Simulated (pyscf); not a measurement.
Thermochemistry of product channels of `[N][F]` [triplet] + `[F][SiH2][F]` on the triplet surface, in kcal/mol, from ωB97M-D3(BJ)/def2-TZVP energies (ideal gas, 1 atm, RRHO with modes under 100 cm⁻¹ raised to 100, one conformer, R ln 2 for chiral ones without a mode under 150 cm⁻¹). PySCF, gas phase, ωB97X-D3(BJ)/def2-SVP geometries.

```json
[
 {"products": "`[NH2][F]` + `[F][Si][F]` [triplet]", "ΔE": "+48.2", "ΔH(298 K)": "+52.5", "ΔG(600 K)": "+49.4", "ΔG(900 K)": "+48.3"},
 {"products": "`[F][N]([F])[SiH2]` [doublet] + `[F]` [doublet]", "ΔE": "+178.8", "ΔH(298 K)": "+178.1", "ΔG(600 K)": "+179.2", "ΔG(900 K)": "+179.2"},
 {"products": "`[NH][SiH]([F])[F]` [doublet] + `[F]` [doublet]", "ΔE": "-1.6", "ΔH(298 K)": "-0.4", "ΔG(600 K)": "+1.1", "ΔG(900 K)": "+1.2"},
 {"products": "`[F][N]=[SiH2]` + `[F]` [doublet] + `[F]` [doublet]", "ΔE": "+213.5", "ΔH(298 K)": "+211.8", "ΔG(600 K)": "+197.2", "ΔG(900 K)": "+189.3"},
 {"products": "`[F][N][SiH]([F])[F]` [doublet] + `[H]` [doublet]", "ΔE": "+29.9", "ΔH(298 K)": "+27.1", "ΔG(600 K)": "+31.2", "ΔG(900 K)": "+32.3"},
 {"products": "`[N][SiH]([F])[F]` [triplet] + `[FH]`", "ΔE": "-34.6", "ΔH(298 K)": "-33.8", "ΔG(600 K)": "-33.8", "ΔG(900 K)": "-34.1"},
 {"products": "`[NH][F]` [doublet] + `[F][SiH][F]` [doublet]", "ΔE": "+21.7", "ΔH(298 K)": "+22.4", "ΔG(600 K)": "+18.5", "ΔG(900 K)": "+16.6"},
 {"products": "`[NH]` [triplet] + `[F][SiH]([F])[F]`", "ΔE": "-67.2", "ΔH(298 K)": "-67.2", "ΔG(600 K)": "-65.2", "ΔG(900 K)": "-64.5"}
]
```

These are energies of the channels, which say nothing of barriers. F–N(F)–SiH₂• lies 198.1 kcal/mol over its isomer H₂N–Si•(F)–F (electronic energy, ωB97M-D3(BJ)/def2-TZVP). •HN–SiH(F)–F lies 17.6 kcal/mol over its isomer H₂N–Si•(F)–F (electronic energy, ωB97M-D3(BJ)/def2-TZVP). F–Si:–F [triplet] is an excited spin state, 75.0 kcal/mol over the singlet at ωB97X-D3(BJ)/def2-TZVP. Left out: orbital degeneracy and the spin-orbit lowering of F.
